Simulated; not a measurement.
Compare A (`CC/C(F)=C\F`) with its isomer B (`C/C=C/C(F)F`).

Program: an electronic-structure code. Geometries: PBE0-D4/def2-TZVP. ΔE: electronic, gas phase. CCSD(T)/CBS adds triple-zeta CCSD(T) − MP2 to the extrapolated MP2 energy (def2 sets, frozen cores). Double bonds are as drawn, so ΔE can hold a change between cis and trans. DFT in def2-TZVPP. B3LYP here is the variant with VWN-RPA as its local correlation; programs differ in this. One conformer a species, not always the lowest.

Question: Which isomer does CCSD(T)/CBS put lower? Give the gap. (Best estimate.)

Answer: the program gave: B, by 41.2 kJ/mol.

Question: Give E(B) − E(A) in kJ/mol with BLYP-D4, HF/def2-TZVPP, PBE-D4, r2SCAN-D4, B3LYP-D4, MP2/def2-TZVPP, B3LYP. (An estimate is asked.)

Answer: the program gave: BLYP-D4 -33.9, HF/def2-TZVPP -50.4, PBE-D4 -32.3, r2SCAN-D4 -37.7, B3LYP-D4 -36.9, MP2/def2-TZVPP -43.1, B3LYP -37.8. None reverses the order clearly.

Question: Does the order hold for the free energy at 298.15 K (harmonic terms from PBE0-D4)? (Best estimate.)

Answer: Computed: Yes: G(B) − G(A) = -41.0 kJ/mol, for one conformer each.

Largest T1 diagnostic: 0.011.

Leaving LDA and LC-ωPBE aside and taking each functional with its dispersion term where it has one, the values, not all of them listed here, spread over 9.8 kJ/mol, from BHLYP-D4 to PBE-D4. From BLYP to BHLYP (50 % exact exchange), in def2-TZVPP and without D4, E(B) − E(A) moves by −7.8 kJ/mol.

Wall times of runs on species here (12 atoms): BLYP-D4/def2-TZVPP single point (2 runs), 1.8 to 2.2 s each; BHLYP-D4/def2-TZVPP single point (2 runs), 2.5 to 3.2 s each; r2SCAN-D4/def2-TZVPP single point (2 runs), 5 to 5.5 s each; CCSD(T)/def2-TZVPP single point (2 runs), 5.2 to 5.3 min each. They ran on 4 threads of Arm Neoverse V1 (where recorded). Some hosts were shared, and the program was a development build.
